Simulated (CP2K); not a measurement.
**NO2F (SMILES O=[N+]([O-])F) at GFN1-xTB**

Aim: the energy change on altering one bond length of NO2F at GFN1-xTB, from 2 runs. 

The results are computed with CP2K 2026.2.

3 further runs of the same task are left out: 2 that didn't finish, 1 set aside as unsound or not needed.

## (1) The system as given

NO2F: 4 atoms, total charge 0, spin state singlet. SMILES: `O=[N+]([O-])F`. The coordinates come from a PBE0-D4/def2-TZVP relaxation.

Bond lengths: O1–N2 1.170 Å, N2–O3 1.170 Å, N2–F4 1.442 Å. Angles: O1–N2–O3 135.6°, O1–N2–F4 112.2°, O3–N2–F4 112.2°.

## (2) A single-point energy at GFN1-xTB

Contents of molecule.xyz:

```xyz
4

O      0.188290     0.469930     1.120250
N      0.079720    -0.071800     0.089140
O      0.476580    -1.068680    -0.376880
F     -0.744590     0.670550    -0.832510
```

Contents of gas.inp:

```
&GLOBAL
  PROJECT gas
  RUN_TYPE ENERGY
  PRINT_LEVEL MEDIUM
&END

&FORCE_EVAL
  METHOD QS
  &DFT
    &QS
      METHOD XTB
      EPS_DEFAULT 1.0E-10
      &XTB
        GFN_TYPE TBLITE
        &TBLITE
          METHOD GFN1
        &END
        CHECK_ATOMIC_CHARGES F
      &END
    &END
    # cluster boundary conditions
    &POISSON
      PERIODIC NONE
      POISSON_SOLVER ANALYTIC
    &END
    # SCF settings
    &SCF
      SCF_GUESS ATOMIC
      EPS_SCF 1.0E-06
      MAX_SCF 150
      ADDED_MOS 2
      &DIAGONALIZATION
        ALGORITHM STANDARD
      &END
      &MIXING
        METHOD DIRECT_P_MIXING
        ALPHA 0.4
      &END
      &SMEAR ON
        METHOD FERMI_DIRAC
        ELECTRONIC_TEMPERATURE [K] 300
      &END
    &END
    # extra output
    &PRINT
      &MOMENTS
        PERIODIC F
        REFERENCE COM
        MAX_MOMENT 1
      &END
      &MO ON
        ENERGIES T
        OCCUPATION_NUMBERS T
        NDIGITS 6
        &EACH
          QS_SCF 0
        &END
        ADD_LAST NUMERIC
      &END
      &HIRSHFELD OFF
      &END
    &END
  &END
  # atoms, cell and kinds
  &SUBSYS
    &CELL
      ABC 17.2 17.7 18
      PERIODIC NONE
    &END
    &TOPOLOGY
      COORD_FILE_NAME molecule.xyz
      COORD_FILE_FORMAT XYZ
      &CENTER_COORDINATES
      &END
    &END
  &END
&END
```

Run with:

```sh
$ OMP_NUM_THREADS=1 cp2k.psmp -i gas.inp -o gas.out
```

The program printed:

```text
CP2K| version string:                                       CP2K version 2026.2
[...]
 GLOBAL| Method name                                                        CP2K
[...]
 GLOBAL| Run type                                                         ENERGY
[...]
                             - Atoms:                                          4
[...]
                             - Spherical basis functions:                     16
[...]
 Number of electrons:                                                         24
[...]
  *** SCF run converged in     8 steps ***
[...]
  Fermi energy:                                                -0.41272145202180
[...]
 TB_DIPOLE| Moment [Debye]         -0.01745615       0.01566914      -0.01947917
 TB_DIPOLE| Derivative [a.u.]       0.00000000       0.00000000       0.00000000
[...]
 ENERGY| Total FORCE_EVAL ( QS ) energy [hartree]            -17.584351333895036
[...]
```

Run time: 0.22 s. Hardware: 1 thread of Arm Neoverse V2, shared host.

## (3) The distorted shape, same level

Contents of molecule.xyz:

```xyz
4

O      0.311961     0.358556     1.258525
N      0.203391    -0.183174     0.227415
O      0.600251    -1.180054    -0.238605
F     -0.744590     0.670550    -0.832510
```

Contents of gas.inp:

```
&global
   project_name gas
   run_type ENERGY
   print_level MEDIUM
&end global
&force_eval
   method QS
   &dft
      ! Quickstep
      &qs
         method XTB
         eps_default 1.0E-10
         &xtb
            gfn_type TBLITE
            &tblite
               method GFN1
            &end tblite
            check_atomic_charges F
         &end xtb
      &end qs
      &poisson
         periodic NONE
         poisson_solver ANALYTIC
      &end poisson
      &scf
         scf_guess ATOMIC
         eps_scf 1.0E-06
         max_scf 150
         added_mos 2
         &diagonalization
            algorithm STANDARD
         &end diagonalization
         &mixing
            method DIRECT_P_MIXING
            alpha 0.4
         &end mixing
         &smear ON
            method FERMI_DIRAC
            electronic_temperature [K] 300
         &end smear
      &end scf
      ! extra output
      &print
         &moments
            periodic F
            reference COM
            max_moment 1
         &end moments
         &mo ON
            energies T
            occupation_numbers T
            ndigits 6
            &each
               qs_scf 0
            &end each
            add_last NUMERIC
         &end mo
         &hirshfeld OFF
         &end hirshfeld
      &end print
   &end dft
   ! atoms, cell and kinds
   &subsys
      &cell
         abc 17.3 17.9 18.1
         periodic NONE
      &end cell
      &topology
         coord_file_name molecule.xyz
         coord_file_format XYZ
         &center_coordinates
         &end center_coordinates
      &end topology
   &end subsys
&end force_eval
```

Run with:

```sh
$ OMP_NUM_THREADS=1 cp2k.psmp -i gas.inp -o gas.out
```

The program printed:

```text
CP2K| version string:                                       CP2K version 2026.2
[...]
 GLOBAL| Method name                                                        CP2K
[...]
 GLOBAL| Run type                                                         ENERGY
[...]
                             - Atoms:                                          4
[...]
                             - Spherical basis functions:                     16
[...]
 Number of electrons:                                                         24
[...]
  *** SCF run converged in    11 steps ***
[...]
  Fermi energy:                                                -0.43010966210929
[...]
 TB_DIPOLE| Moment [Debye]          0.52176604      -0.46993112       0.58341205
 TB_DIPOLE| Derivative [a.u.]       0.00000000       0.00000000       0.00000000
[...]
 ENERGY| Total FORCE_EVAL ( QS ) energy [hartree]            -17.565807852636794
[...]
```

Wall time 0.22 s (1 thread of Arm Neoverse V2, shared host).

## (4) Results

At GFN1-xTB:

```
                                                         quantity         value
                                        first shape: total energy  -17.58435 Eh
           first shape: dipole moment (from atomic charges alone)        0.03 D
                                         first shape: HOMO energy     -16.09 eV
                                         first shape: LUMO energy     -10.33 eV
                                       first shape: HOMO–LUMO gap       5.75 eV
                                   first shape: dispersion energy  -1.43 kJ/mol
                                    distorted shape: total energy  -17.56581 Eh
       distorted shape: dipole moment (from atomic charges alone)        0.91 D
                                     distorted shape: HOMO energy     -15.27 eV
                                     distorted shape: LUMO energy     -10.81 eV
                                   distorted shape: HOMO–LUMO gap       4.46 eV
                               distorted shape: dispersion energy  -1.44 kJ/mol
energy change with the N2–F4 bond stretched from 1.442 to 1.659 Å      0.505 eV
```

In words: With the N2–F4 bond stretched from 1.442 to 1.659 Å the energy rises by 0.50 eV (11.6 kcal/mol). The first shape isn't relaxed at this level, so the change isn't measured from a minimum. The dipole (first shape) comes from point charges on the atoms alone, without atomic dipoles, so it is partial. The dipole (distorted shape) comes from point charges on the atoms alone, without atomic dipoles, so it is partial.
